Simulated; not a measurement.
Species: dichloro(dimethoxy)silane, C2H6Cl2O2Si (charge 0, singlet). 
Geometry from a B3LYP-D3(BJ)/def2-TZVP optimisation:
SMILES: O(C)[Si](OC)(Cl)Cl
```xyz
13

C     -2.4389     1.2487    -0.3828
O     -1.5927     0.1397    -0.6830
Si    -0.0924    -0.0662    -0.1361
Cl    -0.0684    -0.1533     1.9211
Cl     0.5932    -1.8451    -0.8622
O      0.8420     1.1623    -0.6171
C      2.2162     1.3588    -0.2982
H     -3.3866     1.0814    -0.8908
H     -1.9951     2.1793    -0.7406
H     -2.6146     1.3195     0.6926
H      2.3562     1.4276     0.7825
H      2.8229     0.5397    -0.6899
H      2.5309     2.2916    -0.7622
```
Charge 0, spin multiplicity 1.


Wanted: enthalpy of formation at 298 K (from the atomisation energy, B3LYP-D3(BJ)/def2-TZVP harmonic zero-point and thermal terms from the program, and the atoms' enthalpies of formation in the G2/97 table, which holds older values for B and Si; no spin-orbit terms, and no core term in the frozen-core levels), in kJ/mol. Cores are frozen in the correlated levels unless marked. Open shells are spin-unrestricted. No spin-orbit coupling. Non-relativistic. The coupled-cluster limit lacks core correlation, which all-electron functionals hold. CBS marks a two-point X^-3 extrapolation of the correlation energy; Hartree-Fock from the larger set. The bracket is a focal-point correction in the basis named.

```csv
level,program,enthalpy of formation at 298 K (kJ/mol)
HF/6-31G,unnamed code,1061.8
B3LYP-D4/def2-TZVPD,unnamed code + dftd4,-906.4
CAM-B3LYP-D4/def2-TZVPD,unnamed code + dftd4,-939.2
PBE-QIDH/def2-TZVPD,unnamed code,-894.6
MP2/aug-cc-pV(T+d)Z,unnamed code,-963.8
MP2/cc-pV(Q+d)Z,unnamed code,-1022.4
RI-MP2/cc-pV(T+d)Z,unnamed code,-926.4
"RI-MP2/CBS(aug-cc-pV(T+d)Z,aug-cc-pV(Q+d)Z)",unnamed code,-1086.1
SCS-MP2/cc-pV(T+d)Z,unnamed code,-872.4
CCSD/aug-cc-pV(D+d)Z,unnamed code,-500.7
CCSD(T)/6-31G*,unnamed code,-443.2
CCSD(T)/cc-pV(D+d)Z,unnamed code,-478.8
CCSD(T)/cc-pV(Q+d)Z,unnamed code,-894.3
"RI-MP2/CBS(aug-cc-pV(T+d)Z,aug-cc-pV(Q+d)Z)+[CCSD(T)-MP2]/aug-cc-pV(T+d)Z",unnamed code,-956.0
"CCSD(T)/CBS(cc-pV(T+d)Z,cc-pV(Q+d)Z)",unnamed code,-956.5
```
